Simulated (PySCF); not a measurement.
Species: C3H3N3.
Cartesian coordinates in Å at the PBE0-D3(BJ)/def2-SVP level; atoms count from 1:
```
atom  x, y, z in Å
C1    -0.7481   -0.7134    0.2930
C2    -1.0010    0.6451    0.0800
N3    -0.0325    1.4759   -0.2830
N4     1.1837    0.9968   -0.4412
C5     1.3870   -0.2997   -0.2299
N6     0.4716   -1.1977    0.1356
H7    -1.5445   -1.4049    0.5926
H8    -1.9979    1.0790    0.2018
H9     2.4144   -0.6506   -0.3746
```

Computed, not measured: core-valence-separated Tamm–Dancoff BHandHLYP/aug-pcX-1 (pcseg-1 on H) in PySCF, non-relativistic, gas phase, PBE0-D3(BJ)/def2-SVP geometry. Absolute energies from this functional tend to lie a few eV below measured edges; no shift was applied.

The lowest roots of each edge with f over 0.003 (five at most, numbered afresh; weaker and dark ones are left out), with transition dipoles (au) in the frame of the coordinates:

| root | edge | E (eV) | μx | μy | μz |
| --- | --- | --- | --- | --- | --- |
| 1 | C | 283.00 | 0.0183 | 0.0173 | 0.0885 |
| 2 | C | 283.24 | -0.0195 | -0.0185 | -0.0944 |
| 3 | C | 283.65 | -0.0204 | -0.0192 | -0.0978 |
| 4 | C | 284.82 | -0.0048 | -0.0045 | -0.0234 |
| 5 | C | 287.15 | 0.0478 | -0.0213 | -0.0057 |
| 6 | N | 396.17 | -0.0156 | -0.0148 | -0.0755 |
| 7 | N | 396.30 | 0.0161 | 0.0152 | 0.0777 |
| 8 | N | 396.57 | -0.0166 | -0.0156 | -0.0801 |
| 9 | N | 403.00 | 0.0054 | -0.0171 | 0.0053 |
| 10 | N | 403.09 | -0.0204 | -0.0025 | 0.0047 |

What are the oscillator strengths?

f = (2/3) ΔE |μ|², with ΔE in hartree (27.2114 eV):

```
root  ΔE (Eh)  |μ|² (au)      f  core hole on
   1  10.4000   0.008463  0.059            C1
   2  10.4090   0.009633  0.067            C2
   3  10.4239   0.010338  0.072            C5
   4  10.4671   0.000590  0.004            C2
   5  10.5525   0.002770  0.019            C2
   6  14.5591   0.006162  0.060            N6
   7  14.5638   0.006532  0.063            N3
   8  14.5739   0.006929  0.067            N4
   9  14.8101   0.000349  0.003            N6
  10  14.8134   0.000445  0.004            N4
```

What is the unit vector of the normal of the molecular plane, and which share of each root's |μ|² lies along it?

(0.20, 0.19, 0.96), up to sign.

| root | core hole on | share along it | final orbital under reflection in the plane |
| --- | --- | --- | --- |
| 1 | C1 | 1.00 | odd |
| 2 | C2 | 1.00 | odd |
| 3 | C5 | 1.00 | odd |
| 4 | C2 | 1.00 | odd |
| 5 | C2 | 0.00 | even |
| 6 | N6 | 1.00 | odd |
| 7 | N3 | 1.00 | odd |
| 8 | N4 | 1.00 | odd |
| 9 | N6 | 0.03 | even |
| 10 | N4 | 0.00 | even |

The 1s orbitals of atoms in the plane are even under the reflection, so light polarised along the normal reaches odd orbitals alone (the out-of-plane π set) and light polarised in the plane even ones.

For fixed molecules, how does the intensity of root 1 change when the electric field is turned 60° away from the normal of the molecular plane?

Intensity goes as (E·μ)², and μ lies along that direction, so it falls to cos²60° = 0.25 of its maximum; it vanishes at 90°.

Molecules are fixed in this frame and the field points along (1, 1, 0)/√2. What effective strengths 3 f cos²θ do the roots have (θ between field and μ)?

root 1 (C1): 0.013, root 2 (C2): 0.015, root 3 (C5): 0.016, root 4 (C2): 0.001, root 5 (C2): 0.007, root 6 (N6): 0.013, root 7 (N3): 0.014, root 8 (N4): 0.015, root 9 (N6): 0.002, root 10 (N4): 0.008. Averaged over all orientations cos²θ is 1/3, which gives f back.

The run took 10 s wall on one thread of an AMD EPYC 7B13, shared host with 96 logical CPUs at a one-minute load of 21, and the process peaked at 0.75 GiB of memory.
